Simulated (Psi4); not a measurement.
# PBE0/aug-cc-pVDZ (sweep point 8) run of C2N2 (bisisocyanide), part 2 of 2

Psi4 1.11.

**3. The triplet at the same level**

Input file c2n2.py:

```python
import psi4

psi4.set_memory('1600 MB')
psi4.set_num_threads(1)
psi4.core.set_output_file('run.log', False)

molecule = psi4.geometry("""
0 3
C     -0.609790     1.674090     0.264450
N     -0.214360     0.588630     0.092920
N      0.214160    -0.588700    -0.093000
C      0.609980    -1.674030    -0.264370
units angstrom
symmetry c1
""")

psi4.set_options({
    'basis': 'aug-cc-pVDZ',
    'reference': 'uks',
    'puream': True,
    'scf_type': 'pk',
    'dft_radial_points': 99,
    'dft_spherical_points': 590,
    'maxiter': 150,
})

E, wfn = psi4.energy("PBE0", return_wfn=True)
print('E =', round(E, 9))
```

Run with:

```sh
$ python c2n2.py
```

run.log:

```text
=> Loading Basis Set <=

    Name: AUG-CC-PVDZ
    Role: ORBITAL
    Keyword: BASIS

         ---------------------------------------------------------
                                   SCF
                              UKS Reference
                        1 Threads,   1525 MiB Core
         ---------------------------------------------------------

  ==> Geometry <==

    Molecular point group: c1
    Full point group: C1

    Geometry (in Angstrom), charge = 0, multiplicity = 3:

       Center              X                  Y                   Z               Mass
    ------------   -----------------  -----------------  -----------------  -----------------
         C           -0.609779989360     1.674095003547     0.264453081288    12.000000000000
         N           -0.214349989360     0.588635003547     0.092923081288    14.003074004430
         N            0.214170010640    -0.588694996453    -0.092996918712    14.003074004430
         C            0.609990010640    -1.674024996453    -0.264366918712    12.000000000000

  Running in c1 symmetry.

  Rotational constants: A = 11323235.50870  B =      0.18921  C =      0.18921 [cm^-1]
  Rotational constants: A = 339462060566.70856  B =   5672.23642  C =   5672.23633 [MHz]
  Nuclear repulsion =   82.079012321178936

  Charge       = 0
  Multiplicity = 3
  Electrons    = 26
  Nalpha       = 14
  Nbeta        = 12

  ==> Algorithm <==

  SCF Algorithm Type is PK.
  DIIS enabled.
  MOM disabled.
  Fractional occupation disabled.
  Guess Type is SAD.
  Energy threshold   = 1.00e-06
  Density threshold  = 1.00e-06
  Integral threshold = 1.00e-12

  ==> Primary Basis <==

  Basis Set: AUG-CC-PVDZ
    Blend: AUG-CC-PVDZ
    Number of shells: 36
    Number of basis functions: 92
    Number of Cartesian functions: 100
    Spherical Harmonics?: true
    Max angular momentum: 2

  ==> DFT Potential <==

   => LibXC <=

    Version 7.1.2

   => Composite Functional: PBE0 <=

    PBE0 Hyb-GGA Exchange-Correlation Functional

    Deriv               =              1
    GGA                 =           TRUE
    Meta                =          FALSE

    Exchange Hybrid     =           TRUE
    MP2 Hybrid          =          FALSE

   => Exchange Functionals <=

    0.7500   Perdew, Burke & Ernzerhof

   => Exact (HF) Exchange <=

    0.2500               HF

   => Correlation Functionals <=

    1.0000   Perdew, Burke & Ernzerhof

   => LibXC Density Thresholds  <==

    XC_HYB_GGA_XC_PBEH:  1.00E-15

   => Molecular Quadrature <=

    Radial Scheme          =       TREUTLER
    Pruning Scheme         =           NONE
    Nuclear Scheme         =       TREUTLER

    Blocking Scheme        =         OCTREE
    BS radius alpha        =              1
    Pruning alpha          =              1
    Radial Points          =             99
    Spherical Points       =            590
    Total Points           =         227932
    Total Blocks           =           1736
    Max Points             =            256
    Max Functions          =             92
    Weights Tolerance      =       1.00E-15

  ==> Integral Setup <==

  Using in-core PK algorithm.
   Calculation information:
      Number of atoms:                   4
      Number of AO shells:              36
      Number of primitives:            100
      Number of atomic orbitals:       100
      Number of basis functions:        92

      Integral cutoff                 1.00e-12
      Number of threads:                 1

  Performing in-core PK
  Using 18305562 doubles for integral storage.
  We computed 222028 shell quartets total.
  Whereas there are 222111 unique shell quartets.

  ==> DiskJK: Disk-Based J/K Matrices <==

    J tasked:                  Yes
    K tasked:                  Yes
    wK tasked:                  No
    Memory [MiB]:              554
    Schwarz Cutoff:          1E-12

  Cached 100.0% of DFT collocation blocks in 0.576 [GiB].

  Minimum eigenvalue in the overlap matrix is 6.3439358466E-06.
  Reciprocal condition number of the overlap matrix is 9.2825981963E-07.
    Using symmetric orthogonalization.

  ==> Pre-Iterations <==

  SCF Guess: Superposition of Atomic Densities via on-the-fly atomic UHF (no occupation information).

   -------------------------
    Irrep   Nso     Nmo
   -------------------------
     A         92      92
   -------------------------
    Total      92      92
   -------------------------

  ==> Iterations <==

                        Total Energy        Delta E     RMS |[F,P]|

   @UKS iter SAD:  -184.77031543664361   -1.84770e+02   0.00000e+00
   @UKS iter   1:  -185.02269098118745   -2.52376e-01   5.35497e-03 DIIS/ADIIS
   @UKS iter   2:  -184.99278283384427    2.99081e-02   6.19962e-03 DIIS/ADIIS
   @UKS iter   3:  -185.11617225872251   -1.23389e-01   2.70409e-03 DIIS/ADIIS
   @UKS iter   4:  -185.14384492289230   -2.76727e-02   1.58502e-04 DIIS/ADIIS
   @UKS iter   5:  -185.14401966692418   -1.74744e-04   1.64821e-04 DIIS/ADIIS
   @UKS iter   6:  -185.14369646067067    3.23206e-04   3.01687e-04 DIIS/ADIIS
   @UKS iter   7:  -185.14421567702200   -5.19216e-04   1.79065e-05 DIIS
   @UKS iter   8:  -185.14422132117511   -5.64415e-06   3.07612e-06 DIIS
   @UKS iter   9:  -185.14422147900780   -1.57833e-07   1.28223e-06 DIIS
   @UKS iter  10:  -185.14422149769598   -1.86882e-08   6.84207e-07 DIIS
  Energy and wave function converged.

  ==> Post-Iterations <==

   Electrons on quadrature grid:
      Nalpha   =   14.0000000001 ; deviation = 9.676e-11
      Nbeta    =   11.9999999998 ; deviation = -1.614e-10
      Ntotal   =   25.9999999999 ; deviation = -6.461e-11

   @Spin Contamination Metric:   3.908727465E-02
   @S^2 Expected:                2.000000000E+00
   @S^2 Observed:                2.039087275E+00
   @S   Expected:                1.000000000E+00
   @S   Observed:                1.000000000E+00

    Orbital Energies [Eh]
    ---------------------

    Alpha Occupied:

       1A    -14.529891     2A    -14.529509     3A    -10.346227
       4A    -10.346181     5A     -1.139939     6A     -0.987946
       7A     -0.841856     8A     -0.539053     9A     -0.531669
      10A     -0.443286    11A     -0.430047    12A     -0.395600
      13A     -0.381626    14A     -0.167859

    Alpha Virtual:

      15A     -0.086217    16A      0.013106    17A      0.022660
      18A      0.036977    19A      0.041639    20A      0.049036
      21A      0.053292    22A      0.061923    23A      0.092901
      24A      0.098176    25A      0.106356    26A      0.139175
      27A      0.165134    28A      0.165319    29A      0.188768
      30A      0.235241    31A      0.237859    32A      0.255781
      33A      0.257419    34A      0.286386    35A      0.286838
      36A      0.295559    37A      0.332637    38A      0.333235
      39A      0.366136    40A      0.456474    41A      0.463366
      42A      0.482111    43A      0.486219    44A      0.523665
      45A      0.560078    46A      0.560451    47A      0.585444
      48A      0.587344    49A      0.598471    50A      0.645225
      51A      0.649447    52A      0.735911    53A      0.749408
      54A      0.791211    55A      0.824828    56A      0.825255
      57A      0.835016    58A      0.865042    59A      0.868478
      60A      0.996878    61A      1.163958    62A      1.164560
      63A      1.284364    64A      1.287338    65A      1.317083
      66A      1.362159    67A      1.363541    68A      1.419914
      69A      1.420070    70A      1.433585    71A      1.434928
      72A      1.667414    73A      1.756128    74A      1.757356
      75A      1.802262    76A      1.849364    77A      1.852666
      78A      1.916805    79A      2.040447    80A      2.091396
      81A      2.091650    82A      2.127991    83A      2.128351
      84A      2.231756    85A      2.344239    86A      2.344388
      87A      2.636775    88A      2.991798    89A      2.994286
      90A      3.155735    91A      3.391540    92A      5.114143

    Beta Occupied:

       1A    -14.530478     2A    -14.530145     3A    -10.326272
       4A    -10.326225     5A     -1.134815     6A     -0.975106
       7A     -0.820289     8A     -0.533643     9A     -0.522415
      10A     -0.371127    11A     -0.355174    12A     -0.316507

    Beta Virtual:

      13A     -0.271838    14A     -0.053262    15A     -0.030645
      16A      0.020350    17A      0.047574    18A      0.052112
      19A      0.055079    20A      0.059820    21A      0.066800
      22A      0.069696    23A      0.103392    24A      0.121296
      25A      0.134018    26A      0.149026    27A      0.166110
      28A      0.169845    29A      0.192206    30A      0.243784
      31A      0.250744    32A      0.271899    33A      0.273096
      34A      0.298162    35A      0.298366    36A      0.310453
      37A      0.350100    38A      0.350396    39A      0.391877
      40A      0.479835    41A      0.490385    42A      0.498356
      43A      0.506989    44A      0.538917    45A      0.569502
      46A      0.569632    47A      0.595985    48A      0.606464
      49A      0.607028    50A      0.661126    51A      0.673708
      52A      0.755690    53A      0.762847    54A      0.820566
      55A      0.825944    56A      0.826441    57A      0.877242
      58A      0.879098    59A      0.891493    60A      1.022283
      61A      1.168998    62A      1.180282    63A      1.284031
      64A      1.292316    65A      1.327957    66A      1.408046
      67A      1.408178    68A      1.442023    69A      1.458550
      70A      1.482174    71A      1.482175    72A      1.699546
      73A      1.783506    74A      1.799772    75A      1.826584
      76A      1.874584    77A      1.891960    78A      1.941307
      79A      2.061421    80A      2.093157    81A      2.093163
      82A      2.135816    83A      2.148741    84A      2.256705
      85A      2.341018    86A      2.341027    87A      2.655421
      88A      2.997941    89A      3.010629    90A      3.166352
      91A      3.399862    92A      5.124324

    Final Occupation by Irrep:
              A
    DOCC [    12 ]
    SOCC [     2 ]
    NA   [    14 ]
    NB   [    12 ]

  @UKS Final Energy:  -185.14422149769598

   => Energetics <=

    Nuclear Repulsion Energy =             82.0790123211789364
    One-Electron Energy =                -410.9317665368795360
    Two-Electron Energy =                 162.1171845344551343
    DFT Exchange-Correlation Energy =     -18.4086518164505293
    Empirical Dispersion Energy =           0.0000000000000000
    VV10 Nonlocal Energy =                  0.0000000000000000
    Total Energy =                       -185.1442214976959804

  UHF NO Occupations:
  HONO-2 :   12  A 1.9874818
  HONO-1 :   13  A 1.0000000
  HONO-0 :   14  A 1.0000000
  LUNO+0 :   15  A 0.0125182
  LUNO+1 :   16  A 0.0035826
  LUNO+2 :   17  A 0.0022508
  LUNO+3 :   18  A 0.0008525

Computation Completed

Properties will be evaluated at   0.000000,   0.000000,   0.000000 [a0]

Properties computed using the SCF density matrix

 Multipole Moments:

 ------------------------------------------------------------------------------------
     Multipole            Electronic (a.u.)      Nuclear  (a.u.)        Total (a.u.)
 ------------------------------------------------------------------------------------

 L = 1.  Multiply by 2.5417464519 to convert [e a0] to [Debye]
 Dipole X            :         -0.0001986            0.0000005           -0.0001980
 Dipole Y            :          0.0005251            0.0000002            0.0005253
 Dipole Z            :          0.0000747            0.0000002            0.0000749
 Magnitude           :                                                    0.0005664

 ------------------------------------------------------------------------------------

	total time  =         12 seconds =       0.20 minutes
```

The script printed:

```text
E = -185.144221498
```

Wall time 13 s (1 thread of Intel Xeon Platinum 8488C (Sapphire Rapids), shared host); peak memory 0.95 GiB.

**4. What came out**

What follows sums up all 2 parts.

At PBE0/aug-cc-pVDZ (sweep point 8):

```
                                        quantity          value
                           singlet: total energy  -185.34633 Eh
                          singlet: dipole moment         0.00 D
                            singlet: HOMO energy      -10.07 eV
                            singlet: LUMO energy       -1.93 eV
                          singlet: HOMO–LUMO gap        8.14 eV
                           triplet: total energy  -185.14422 Eh
                          triplet: dipole moment         0.00 D
     triplet: HOMO energy (highest over α and β)       -4.57 eV
                                   triplet: ⟨S²⟩          2.039
vertical energy of the triplet above the singlet       5.500 eV
```

What this shows: At this shape the triplet lies 5.50 eV (127 kcal/mol) above the singlet.
